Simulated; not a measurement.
Input (B2GP-PLYP/def2-TZVPD):

Input:
```yaml
crystal:
  periodic: [false, false, false]
  atoms:
    - {symbol: C, position_ang: [0.01278651, 0.10878287, 0.77591448]}
    - {symbol: C, position_ang: [-0.01004020, 0.03731449, -0.57342092]}
    - {symbol: H, position_ang: [0.02491044, -0.93690889, 1.17613433]}
    - {symbol: H, position_ang: [-0.02531590, 0.94370798, -1.19774587]}
    - {symbol: H, position_ang: [-0.01607244, -0.88338326, -1.19334978]}
basis:
  gaussian:
    orbitals: def2-TZVPD
hamiltonian:
  xc: {name: B2GP-PLYP}
total_charge: -1
magnetization: {spin_polarized: false}
correlation: {electrons: outside_noble_gas}
```

Output:

```
Functional definition: B2GP-PLYP
integrals: 0.05 GiB planned
690 factors; integrals over basis functions are off by at most 1.3e-3 eV
mean field: 0.26 GiB planned
mean field evaluation 1: about -2113.8508 eV, gradient 1.5e1 eV
mean field evaluation 2: about -2113.8510 eV, gradient 1.5e1 eV
mean field evaluation 4: about -2114.6388 eV, gradient 2.3e0 eV
mean field evaluation 8: about -2114.6606 eV, gradient 8.2e-2 eV
mean field evaluation 16: about -2114.6606 eV, gradient 3.5e-5 eV
mean field -2114.66062219 eV, -77.7123444971 hartree, gradient 1.6e-6 eV, S^2 0.000000; 0 other end points of the search recorded, 0 dependent functions left out
2 core orbitals not correlated
reference -2114.66072533 eV, -77.7123482872 hartree; 6, 6 occupied and 93, 93 virtual orbitals, 690 factors
second order -10.72390967 eV of doubles, -0.00000000 eV of singles
Total energy: -2118.52133281 eV, -77.8542229953 hartree
```
